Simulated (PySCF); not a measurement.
## Nonlinear optical response: SMILES [H]/N=C/C=C/SC, C₄H₇NS

Cartesian coordinates in Å; atom numbers follow the order of the lines, from 1:
```xyz
13

C     2.722    0.321   -0.473
S     1.658   -0.749    0.545
C     0.102   -0.223   -0.001
C    -1.066   -0.706    0.445
C    -2.327   -0.217   -0.061
N    -2.379    0.685   -0.950
H     2.533    0.124   -1.524
H     2.523    1.361   -0.232
H     3.749    0.071   -0.227
H     0.104    0.549   -0.755
H    -1.095   -1.479    1.199
H    -3.212   -0.689    0.388
H    -3.317    0.954   -1.233
```

Method: quadratic response wB97X-D/def2-SVPD first hyperpolarisability, Taylor convention, gas phase (PySCF). Geometry: GFN2-xTB.

Problem. Give β for the processes computed.

Solution. In 10⁻³⁰ esu, Taylor convention; the vector part is βᵢ = ⅓ Σⱼ (βᵢⱼⱼ + βⱼᵢⱼ + βⱼⱼᵢ); β∥ is 3/5 of the vector part along the dipole, the dipole points from − to +:
| process | λ (nm) | β vector norm | β∥ | β HRS | depolarisation ratio |
| --- | --- | --- | --- | --- | --- |
| static β(0;0,0) | ∞ | 6.15 | 3.62 | 2.72 | 4.11 |
| second harmonic β(−2ω;ω,ω) | 1064 | 9.73 | 5.69 | 4.24 | 4.34 |
| Pockels β(−ω;ω,0) | 1064 | 7.08 | 4.16 | – | – |

Problem. Which lowest excitations, dipole and polarisabilities go with it?

Solution. S1 4.47 eV (f = 0.414); S2 4.53 eV (f = 0.001); S3 5.45 eV (f = 0.000); dipole 0.40 D; isotropic α 85.0 au static, 86.7 au at 1064 nm, 93.0 au at 532 nm.

Cost: the PySCF run behind this (13 atoms in its input) needed 26 s on one thread of Arm Neoverse V1, with a peak memory of 0.63 GiB. The host was shared with other jobs, which can slow a run.
